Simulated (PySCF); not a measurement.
## Substituent chemical shifts

Parent skeleton `[cH:1]1[cH:2][cH:3][s:4][cH:5]1`; one hydrogen on atom 3 is replaced by X. Hydrogens on one atom are averaged.

Computed data (PySCF 2.14.0 with density-fitted response routines): σ from GIAO-PBE0/pcSseg-1, GFN2-xTB structure. Rapidly exchanging positions averaged, relativity neglected, isolated molecule, one computed conformer.

References, each an isolated molecule treated in the same way: ¹³C and ¹H vs TMS; ³³S against CS2.

Parent (X = H): C1 130.8, C2 130.8, C3 133.8, S4 225.6, C5 133.8, H(C1) 7.27, H(C2) 7.27, H(C5) 7.22 ppm. Effects are Δδ = δ(X) − δ(H), positive for deshielding.

(1) Give Δδ (ppm) for X = NHCH3, OCHO, NMe2, SO2CH3, CH2OCH3, allyl, OH, CH=NMe, SO2CF3.

(2) Which position responds most, and to which substituents?

Results:

(1) 
```tsv
X	SMILES	C1	C2	C3	S4	C5	H(C1)	H(C2)	H(C5)
NHCH3	CNc1cccs1	+0.3	-29.1	+30.3	-38.6	-19.2	-0.51	-1.42	-1.09
OCHO	O=COc1cccs1	-0.6	-10.9	+30.2	-22.4	-10.7	-0.24	+0.86	-0.49
NMe2	CN(C)c1cccs1	+1.0	-27.6	+31.6	-43.5	-17.9	-0.40	-1.40	-0.93
SO2CH3	CS(=O)(=O)c1cccs1	-0.1	+5.2	+21.2	+7.7	+8.0	-0.04	+0.47	+0.35
CH2OCH3	COCc1cccs1	+2.0	+1.9	+18.2	+20.2	-0.9	+0.04	+0.15	-0.14
allyl	C=CCc1cccs1	+1.4	+0.0	+19.3	+4.5	-2.6	-0.14	-0.23	-0.26
OH	Oc1cccs1	+0.2	-23.2	+37.3	-40.2	-19.0	-0.44	-0.91	-1.12
CH=NMe	C/N=C/c1cccs1	+0.1	+3.8	+21.3	+4.8	+4.8	-0.13	-0.05	+0.08
SO2CF3	O=S(=O)(c1cccs1)C(F)(F)F	+2.2	+11.4	+11.2	+33.6	+13.7	+0.20	+0.67	+0.65
```

(2) S4: from -43.5 ppm with NMe2 to +33.6 ppm with SO2CF3.

Run times: 10 timed runs behind this (PBE0/pcSseg-1 NMR shielding; inputs of 9 to 17 atoms) needed 6.8 to 59 s of wall time each (median 34 s), on one thread (processor not recorded).
